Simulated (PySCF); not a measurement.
PySCF input (M06-L/def2-TZVPD):

```python
from pyscf import gto, scf, dft

mol = gto.M(
    atom='''
    C    -0.12186025   -1.69074357    0.02215318
    C     0.54218933   -0.56026688    0.01153545
    C    -0.07823455    0.72517373   -0.01044128
    H     0.10845327   -2.74335182    0.03814959
    H     1.63433789   -0.55645278    0.01934692
    N    -0.54219405    1.77926070   -0.02814008
    ''',
    basis='def2-tzvpd',
    charge=0,
    spin=1,
    verbose=4,
)

mf = dft.UKS(mol, xc='m06l').density_fit(auxbasis='def2-universal-jkfit')
mf.grids.level = 4
mf.conv_tol = 1e-9
mf.max_cycle = 100
mf.max_memory = 1500
mf.kernel()
if not mf.converged:
    mf = mf.newton()
    mf.kernel(mf.make_rdm1())
for _ in range(2):
    mo, _, stable, _ = mf.stability(return_status=True)
    if stable:
        break
    mf.kernel(mf.make_rdm1(mo, mf.mo_occ))
mf.analyze()
```

End of the output:

```
Extra cycle  E= -170.185368963799  delta_E= 1.39e-10  |g|= 2.46e-05  |ddm|= 8.54e-05
converged SCF energy = -170.185368963799  <S^2> = 0.76739503  2S+1 = 2.01732
uhf_internal: lowest eigs of H = [0.18248975 0.20433255 0.31992959]
<class 'pyscf.df.df_jk.DFUKS'> wavefunction is stable in the internal stability analysis
**** SCF Summaries ****
Total Energy =                        -170.185368963799363
Nuclear Repulsion Energy =              83.396313670898181
One-electron Energy =                 -393.295911858726186
Two-electron Energy =                  139.714229224028628
Two-electron Coulomb Energy =          163.539433317357151
DFT Exchange-Correlation Energy =      -23.825204093328523
HOMO-LUMO gap [eV] =                     3.617706136085625
**** MO energy ****
                             alpha | beta                alpha | beta
MO #1   energy= -14.1739746773393  | -14.174531390219   occ= 1 | 1
MO #2   energy= -10.1187621599922  | -10.1167964289624  occ= 1 | 1
MO #3   energy= -10.1153669661941  | -10.1026449252934  occ= 1 | 1
MO #4   energy= -10.0932073011128  | -10.0921674981828  occ= 1 | 1
MO #5   energy= -0.874208099442313 | -0.874869166821483 occ= 1 | 1
MO #6   energy= -0.792873721647553 | -0.779286013146418 occ= 1 | 1
MO #7   energy= -0.628882372843776 | -0.602279706594558 occ= 1 | 1
MO #8   energy= -0.494685680719537 | -0.477006706457214 occ= 1 | 1
MO #9   energy= -0.478443084815496 | -0.464203689168493 occ= 1 | 1
MO #10  energy= -0.361837374592987 | -0.361261632073511 occ= 1 | 1
MO #11  energy= -0.333179909506249 | -0.333000692127575 occ= 1 | 1
MO #12  energy= -0.318242780002381 | -0.317053366107326 occ= 1 | 1
MO #13  energy= -0.284047610948664 | -0.274799297498596 occ= 1 | 1
MO #14  energy= -0.253400313475254 | -0.120452064039277 occ= 1 | 0
MO #15  energy= -0.092512307285709 | -0.080642144157629 occ= 0 | 0
MO #16  energy= -0.0133687897727869 | -0.00948484052471343 occ= 0 | 0
MO #17  energy= 0.0167503476080932 | 0.0235508103128349 occ= 0 | 0
MO #18  energy= 0.0228171998743945 | 0.0329919205020251 occ= 0 | 0
MO #19  energy= 0.0429133783764609 | 0.0545692613111532 occ= 0 | 0
MO #20  energy= 0.0699331544143614 | 0.0692128008040261 occ= 0 | 0
MO #21  energy= 0.0876830855194188 | 0.0918394667287298 occ= 0 | 0
MO #22  energy= 0.115633514962378  | 0.117795534012572  occ= 0 | 0
MO #23  energy= 0.121097249776292  | 0.134561416905605  occ= 0 | 0
MO #24  energy= 0.133085657350889  | 0.141158143763279  occ= 0 | 0
MO #25  energy= 0.15181792017628   | 0.156807278173553  occ= 0 | 0
MO #26  energy= 0.170229539890647  | 0.169557701281056  occ= 0 | 0
MO #27  energy= 0.170598123867935  | 0.175441201726158  occ= 0 | 0
MO #28  energy= 0.186919748832145  | 0.19021820800636   occ= 0 | 0
MO #29  energy= 0.192540906386182  | 0.199754612592363  occ= 0 | 0
MO #30  energy= 0.197733671648231  | 0.202830663971652  occ= 0 | 0
MO #31  energy= 0.212611736411612  | 0.21813625185843   occ= 0 | 0
MO #32  energy= 0.22859308643915   | 0.225937738256765  occ= 0 | 0
MO #33  energy= 0.23138685134659   | 0.226561400785539  occ= 0 | 0
MO #34  energy= 0.255338451800703  | 0.255490350485748  occ= 0 | 0
MO #35  energy= 0.256031960071064  | 0.263597840358892  occ= 0 | 0
MO #36  energy= 0.267859411361482  | 0.274893909694853  occ= 0 | 0
MO #37  energy= 0.273375783139464  | 0.28402134904918   occ= 0 | 0
MO #38  energy= 0.302070138644015  | 0.304658042683965  occ= 0 | 0
MO #39  energy= 0.32444583344186   | 0.322769862531071  occ= 0 | 0
MO #40  energy= 0.32801699912307   | 0.326449351650915  occ= 0 | 0
MO #41  energy= 0.344017681520882  | 0.345518260047257  occ= 0 | 0
MO #42  energy= 0.362035916673698  | 0.380143619648681  occ= 0 | 0
MO #43  energy= 0.370690424044746  | 0.388898554956896  occ= 0 | 0
MO #44  energy= 0.388300510348747  | 0.389613219808807  occ= 0 | 0
MO #45  energy= 0.398161666328762  | 0.402683210930521  occ= 0 | 0
MO #46  energy= 0.400966570741027  | 0.405932661705904  occ= 0 | 0
MO #47  energy= 0.427577080208292  | 0.432451433181855  occ= 0 | 0
MO #48  energy= 0.435544495597959  | 0.44321934581987   occ= 0 | 0
MO #49  energy= 0.451730865661613  | 0.456896774359264  occ= 0 | 0
MO #50  energy= 0.47153644790878   | 0.482600156503136  occ= 0 | 0
MO #51  energy= 0.481030229368044  | 0.482706600916103  occ= 0 | 0
MO #52  energy= 0.509821884218319  | 0.511988368314845  occ= 0 | 0
MO #53  energy= 0.514859822669834  | 0.521276221394738  occ= 0 | 0
MO #54  energy= 0.52283085117695   | 0.533522023890783  occ= 0 | 0
MO #55  energy= 0.538913427788078  | 0.537881721228251  occ= 0 | 0
MO #56  energy= 0.540036602811687  | 0.556472080257639  occ= 0 | 0
MO #57  energy= 0.565564072385388  | 0.562979492370831  occ= 0 | 0
MO #58  energy= 0.572774147474123  | 0.579504557188464  occ= 0 | 0
MO #59  energy= 0.598208639359652  | 0.604213082537028  occ= 0 | 0
MO #60  energy= 0.613194315295461  | 0.625235489647234  occ= 0 | 0
MO #61  energy= 0.621155027112751  | 0.626989422039973  occ= 0 | 0
MO #62  energy= 0.662159000552055  | 0.659306668981248  occ= 0 | 0
MO #63  energy= 0.676170842574498  | 0.676033441327128  occ= 0 | 0
MO #64  energy= 0.699529261734486  | 0.698660894685691  occ= 0 | 0
MO #65  energy= 0.700316386958228  | 0.699870523804878  occ= 0 | 0
MO #66  energy= 0.705906876452366  | 0.714374146570257  occ= 0 | 0
MO #67  energy= 0.736965942091659  | 0.735682244958537  occ= 0 | 0
MO #68  energy= 0.77603189213973   | 0.782388803026716  occ= 0 | 0
MO #69  energy= 0.803311842646598  | 0.815494933587341  occ= 0 | 0
MO #70  energy= 0.81860258024407   | 0.820118534815416  occ= 0 | 0
MO #71  energy= 0.863813775099696  | 0.871765832184464  occ= 0 | 0
MO #72  energy= 0.874363359522859  | 0.876475033088199  occ= 0 | 0
MO #73  energy= 0.890934527012947  | 0.895737779002164  occ= 0 | 0
MO #74  energy= 0.932606634011965  | 0.932992999070901  occ= 0 | 0
MO #75  energy= 0.959909254365316  | 0.968144735725409  occ= 0 | 0
MO #76  energy= 0.975956552747704  | 0.976179426775876  occ= 0 | 0
MO #77  energy= 1.03533029893008   | 1.05649571048567   occ= 0 | 0
MO #78  energy= 1.11202213652581   | 1.11526071105508   occ= 0 | 0
MO #79  energy= 1.14481173640435   | 1.1492841087904    occ= 0 | 0
MO #80  energy= 1.22215113643497   | 1.22857742704584   occ= 0 | 0
MO #81  energy= 1.31296868819893   | 1.31440798126658   occ= 0 | 0
MO #82  energy= 1.3130208622783    | 1.31622221206751   occ= 0 | 0
MO #83  energy= 1.35692579154232   | 1.35696292951756   occ= 0 | 0
MO #84  energy= 1.46067345203642   | 1.46415629232561   occ= 0 | 0
MO #85  energy= 1.46406979387476   | 1.46747618188912   occ= 0 | 0
MO #86  energy= 1.49906018493535   | 1.50582514222495   occ= 0 | 0
MO #87  energy= 1.5067144845636    | 1.51117136195396   occ= 0 | 0
MO #88  energy= 1.53319233997039   | 1.53382222911824   occ= 0 | 0
MO #89  energy= 1.63753506778779   | 1.63913760018999   occ= 0 | 0
MO #90  energy= 1.72360409448317   | 1.72819437364098   occ= 0 | 0
MO #91  energy= 1.73805458180749   | 1.73878013185379   occ= 0 | 0
MO #92  energy= 1.76229376538571   | 1.76148407163871   occ= 0 | 0
MO #93  energy= 1.78470545301065   | 1.80650103512542   occ= 0 | 0
MO #94  energy= 1.80171510293424   | 1.80990782489494   occ= 0 | 0
MO #95  energy= 1.83004373452932   | 1.83648478293565   occ= 0 | 0
MO #96  energy= 1.83687719492073   | 1.84587605097688   occ= 0 | 0
MO #97  energy= 1.85890584983193   | 1.86174414163925   occ= 0 | 0
MO #98  energy= 1.94661655164382   | 1.94878961660965   occ= 0 | 0
MO #99  energy= 1.96505306427861   | 1.9683277331019    occ= 0 | 0
MO #100 energy= 2.03669772033586   | 2.04216370758548   occ= 0 | 0
MO #101 energy= 2.07072100141598   | 2.07490011451977   occ= 0 | 0
MO #102 energy= 2.09529929987467   | 2.0875279133615    occ= 0 | 0
MO #103 energy= 2.21628708144418   | 2.21611581230736   occ= 0 | 0
MO #104 energy= 2.32246802352174   | 2.31809072214752   occ= 0 | 0
[...]
```
